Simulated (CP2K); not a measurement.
**C3H4F2 (SMILES C/C(F)=C/F): BLYP-D3(BJ)/DZVP-MOLOPT-SR-GTH (core potential)**

Aim: the energy change on altering one bond length of C3H4F2 at BLYP-D3(BJ)/DZVP-MOLOPT-SR-GTH (core potential), from 2 runs. 

The results are computed with CP2K 2026.2.

3 further runs of the same task are left out: 1 that didn't finish, 2 set aside as unsound or not needed.

## Step 1: The molecule

The species is C3H4F2 (9 atoms), meant as a singlet with charge 0. SMILES: `C/C(F)=C/F`. The coordinates come from a PBE0-D4/def2-TZVP relaxation.

Bond lengths: C1–C2 1.478 Å, C2–F3 1.339 Å, C2–C4 1.324 Å, C4–F5 1.333 Å, C1–H6 1.093 Å, C1–H7 1.093 Å, C1–H8 1.090 Å, C4–H9 1.081 Å. Some angles: C1–C2–F3 114.4°, C1–C2–C4 126.0°, F3–C2–C4 119.7°, C2–C4–F5 122.3°, C2–C1–H6 110.5°, C2–C1–H7 110.5°, C2–C1–H8 110.6°, C2–C4–H9 123.1°, F5–C4–H9 114.6°, H6–C1–H7 107.8°.

## Step 2: The energy at BLYP-D3(BJ)/DZVP-MOLOPT-SR-GTH (core potential)

Contents of molecule.inp:

```
&GLOBAL
   PROJECT molecule
   RUN_TYPE ENERGY
   PRINT_LEVEL MEDIUM
&END GLOBAL

&FORCE_EVAL
   METHOD QUICKSTEP
   &DFT
      BASIS_SET_FILE_NAME BASIS_MOLOPT
      POTENTIAL_FILE_NAME GTH_POTENTIALS
      CHARGE 0
      MULTIPLICITY 1
      &QS
         METHOD GPW
         EPS_DEFAULT 1.0E-10
      &END QS
      ! plane-wave cutoff in Ry
      &MGRID
         CUTOFF 400
         REL_CUTOFF 50
         NGRIDS 4
      &END MGRID
      &POISSON
         PERIODIC NONE
         POISSON_SOLVER MULTIPOLE
      &END POISSON
      ! SCF settings
      &SCF
         SCF_GUESS ATOMIC
         EPS_SCF 1.0E-06
         MAX_SCF 100
         ADDED_MOS 10
         &DIAGONALIZATION
            ALGORITHM STANDARD
         &END DIAGONALIZATION
         &MIXING
            METHOD PULAY_MIXING
            ALPHA 0.3
            NBUFFER 4
         &END MIXING
      &END SCF
      ! exchange and correlation
      &XC
         &XC_FUNCTIONAL BLYP
         &END XC_FUNCTIONAL
         &VDW_POTENTIAL
            POTENTIAL_TYPE PAIR_POTENTIAL
            &PAIR_POTENTIAL
               TYPE DFTD3(BJ)
               PARAMETER_FILE_NAME dftd3.dat
               REFERENCE_FUNCTIONAL BLYP
               R_CUTOFF 15
            &END PAIR_POTENTIAL
         &END VDW_POTENTIAL
      &END XC
      &PRINT
         &MOMENTS
            PERIODIC F
            REFERENCE COM
            MAX_MOMENT 1
         &END MOMENTS
         &MO ON
            ENERGIES T
            OCCUPATION_NUMBERS T
            NDIGITS 6
            &EACH
               QS_SCF 0
            &END EACH
            ADD_LAST NUMERIC
         &END MO
         &HIRSHFELD OFF
         &END HIRSHFELD
      &END PRINT
   &END DFT
   &SUBSYS
      &CELL
         ABC [angstrom] 10.3 9.5 9.8
         PERIODIC NONE
      &END CELL
      &COORD
         SCALED T
         C    0.59952913   0.44700526   0.57714286
         C    0.53669417   0.53547895   0.47216327
         F    0.61969417   0.60496316   0.39133673
         C    0.41012136   0.55004737   0.45347959
         F    0.36102427   0.63226842   0.35602041
         H    0.66163592   0.36773158   0.52937755
         H    0.66036408   0.51136316   0.64397959
         H    0.52678155   0.39360526   0.63914286
         H    0.33836408   0.49680526   0.51529592
      &END COORD
      &KIND C
         BASIS_SET DZVP-MOLOPT-SR-GTH-q4
         POTENTIAL GTH-BLYP-q4
      &END KIND
      &KIND F
         BASIS_SET DZVP-MOLOPT-SR-GTH-q7
         POTENTIAL GTH-BLYP-q7
      &END KIND
      &KIND H
         BASIS_SET DZVP-MOLOPT-SR-GTH-q1
         POTENTIAL GTH-BLYP-q1
      &END KIND
   &END SUBSYS
&END FORCE_EVAL
```

On the command line:

```bash
$ OMP_NUM_THREADS=1 cp2k.psmp molecule.inp > molecule.out
```

Log:

```text
CP2K| version string:                                       CP2K version 2026.2
[...]
 GLOBAL| Method name                                                        CP2K
[...]
 GLOBAL| Run type                                                         ENERGY
[...]
 DFT| Spin restricted Kohn-Sham (RKS) calculation                            RKS
 DFT| Multiplicity                                                             1
[...]
 DFT| Charge                                                                   0
[...]
 FUNCTIONAL| BECKE88:
 FUNCTIONAL| LYP:
[...]
 QS| Method:                                                                 GPW
[...]
 QS| Density cutoff [a.u.]:                                                200.0
[...]
 QS| Relative density cutoff [a.u.]:                                        25.0
[...]
                             - Atoms:                                          9
[...]
                             - Spherical basis functions:                     85
[...]
 Number of electrons:                                                         30
[...]
     1 NoMix/Diag. 0.30E+00    3.4     0.92811134       -67.1945209681 -6.72E+01
[...]
    59 Pulay/Diag. 0.30E+00    3.9     0.00000033       -67.8342376489  1.54E-05
  *** SCF run converged in    59 steps ***
[...]
  Overlap energy of the core charge distribution:               0.00000235604099
  Self energy of the core charge distribution:               -174.97503273659973
  Core Hamiltonian energy:                                     51.05906382744095
  Hartree energy:                                              72.00234458219701
  Exchange-correlation energy:                                -15.90985150328670
  Dispersion energy:                                           -0.01076417469520
  Total energy:                                               -67.83423764890267
[...]
                     Mulliken Population Analysis
 #  Atom  Element  Kind  Atomic population                           Net charge
       1     C        1          4.239180                             -0.239180
       2     C        1          3.796143                              0.203857
       3     F        2          7.174211                             -0.174211
       4     C        1          3.892907                              0.107093
       5     F        2          7.179749                             -0.179749
       6     H        3          0.921926                              0.078074
       7     H        3          0.921788                              0.078212
       8     H        3          0.926206                              0.073794
       9     H        3          0.947889                              0.052111
 # Total charge                             30.000000                 -0.000000
[...]
  Dipole moment [Debye]
    X=  0.4686599E-01 Y= -0.1663091E+01 Z=  0.2014650E+01  Total=      2.6128304
 ENERGY| Total FORCE_EVAL ( QS ) energy [hartree]            -67.834237648902672
[...]
```

Wall time 4 min (1 thread of Intel Xeon at 2.50GHz (Skylake/Cascade Lake), shared host); peak memory 1.1 GiB.

## Step 3: The distorted shape at the same level

Contents of job.inp:

```
&global
  project job
  run_type ENERGY
  print_level MEDIUM
&end global

&force_eval
  method QS
  &dft
    basis_set_file_name BASIS_MOLOPT
    potential_file_name GTH_POTENTIALS
    charge 0
    multiplicity 1
    &qs
      method GPW
      eps_default 1.0E-10
    &end qs
    &mgrid
      cutoff 400
      rel_cutoff 50
      ngrids 4
    &end mgrid
    &poisson
      periodic NONE
      poisson_solver MULTIPOLE
    &end poisson
    &scf
      scf_guess ATOMIC
      eps_scf 1.0E-06
      max_scf 40
      &ot ON
        minimizer DIIS
        preconditioner FULL_ALL
      &end ot
      &outer_scf
        eps_scf 1.0E-06
        max_scf 10
      &end outer_scf
    &end scf
    &xc
      &xc_functional BLYP
      &end xc_functional
      &vdw_potential
        potential_type PAIR_POTENTIAL
        &pair_potential
          type DFTD3(BJ)
          parameter_file_name dftd3.dat
          reference_functional BLYP
          r_cutoff 15
        &end pair_potential
      &end vdw_potential
    &end xc
    &print
      &moments
        periodic F
        reference COM
        max_moment 1
      &end moments
      &mo_cubes
        nlumo 3
        nhomo -1
        write_cube F
      &end mo_cubes
      &hirshfeld OFF
      &end hirshfeld
    &end print
  &end dft
  &subsys
    &cell
      abc [angstrom] 10.8 10.2 10.6
      periodic NONE
    &end cell
    &coord
      C      1.283740    -1.210874     1.501808
      C      0.118800     0.302000    -0.350000
      F      0.973700     0.962100    -1.142100
      C     -1.184900     0.440400    -0.533100
      F     -1.690600     1.221500    -1.488200
      H      1.923440    -1.963974     1.033708
      H      1.910340    -0.599474     2.156808
      H      0.534440    -1.718174     2.109408
      H     -1.924000    -0.065400     0.072700
    &end coord
    &topology
      &center_coordinates
      &end center_coordinates
    &end topology
    &kind C
      basis_set DZVP-MOLOPT-SR-GTH-q4
      potential GTH-BLYP-q4
    &end kind
    &kind F
      basis_set DZVP-MOLOPT-SR-GTH-q7
      potential GTH-BLYP-q7
    &end kind
    &kind H
      basis_set DZVP-MOLOPT-SR-GTH-q1
      potential GTH-BLYP-q1
    &end kind
  &end subsys
&end force_eval
```

On the command line:

```bash
$ OMP_NUM_THREADS=1 cp2k.psmp -i job.inp -o job.out
```

Log, shortened:

```text
CP2K| version string:                                       CP2K version 2026.2
[...]
 GLOBAL| Method name                                                        CP2K
[...]
 GLOBAL| Run type                                                         ENERGY
[...]
 DFT| Spin restricted Kohn-Sham (RKS) calculation                            RKS
 DFT| Multiplicity                                                             1
[...]
 DFT| Charge                                                                   0
[...]
 FUNCTIONAL| BECKE88:
 FUNCTIONAL| LYP:
[...]
 QS| Method:                                                                 GPW
[...]
 QS| Density cutoff [a.u.]:                                                200.0
[...]
 QS| Relative density cutoff [a.u.]:                                        25.0
[...]
                             - Atoms:                                          9
[...]
                             - Spherical basis functions:                     85
[...]
 Number of electrons:                                                         30
[...]
     1 OT DIIS     0.15E+00    4.1     0.23024968       -64.1390067128 -6.41E+01
[...]
     7 OT DIIS     0.15E+00    4.8     0.00000068       -67.6823352018 -9.69E-11
  *** SCF run converged in     7 steps ***
[...]
  Overlap energy of the core charge distribution:               0.00000232629909
  Self energy of the core charge distribution:               -174.97503273659973
  Core Hamiltonian energy:                                     50.50101981752911
  Hartree energy:                                              72.49580864072551
  Exchange-correlation energy:                                -15.69523313204843
  Dispersion energy:                                           -0.00890011765957
  Total energy:                                               -67.68233520175401
[...]
                     Mulliken Population Analysis
 #  Atom  Element  Kind  Atomic population                           Net charge
       1     C        1          4.133408                             -0.133408
       2     C        1          3.882299                              0.117701
       3     F        2          7.144554                             -0.144554
[...]
  Dipole moment [Debye]
    X=  0.3137322E+00 Y= -0.1728682E+01 Z=  0.2095166E+01  Total=      2.7343170
[...]
 HOMO - LUMO gap [eV] :    1.967021
 ENERGY| Total FORCE_EVAL ( QS ) energy [hartree]            -67.682335201754015
[...]
```

It took 3.5 min on 1 thread of Intel Xeon at 2.50GHz (Skylake/Cascade Lake), shared host; peak memory 0.95 GiB.

## Step 4: Outcome

Level: BLYP-D3(BJ)/DZVP-MOLOPT-SR-GTH (core potential).

```
                                                         quantity          value
                                        first shape: total energy   -67.83424 Eh
                                       first shape: dipole moment         2.61 D
                                         first shape: HOMO energy       -5.70 eV
                                         first shape: LUMO energy       -0.13 eV
                                       first shape: HOMO–LUMO gap        5.58 eV
                                   first shape: dispersion energy  -28.26 kJ/mol
                                    distorted shape: total energy   -67.68234 Eh
                                   distorted shape: dipole moment         2.73 D
                                     distorted shape: HOMO energy       -5.86 eV
                                     distorted shape: LUMO energy       -3.90 eV
                                   distorted shape: HOMO–LUMO gap        1.97 eV
                               distorted shape: dispersion energy  -23.37 kJ/mol
energy change with the C1–C2 bond stretched from 1.478 to 2.660 Å       4.133 eV
```

**Reading.** One bond (distorted shape) is far stretched, which a spin-restricted single reference describes badly; a broken-symmetry solution may lie lower. With the C1–C2 bond stretched from 1.478 to 2.660 Å the energy rises by 4.13 eV (95 kcal/mol). The first shape isn't relaxed at this level, so the change isn't measured from a minimum. A restricted reference can't describe the breaking bond well at this length.
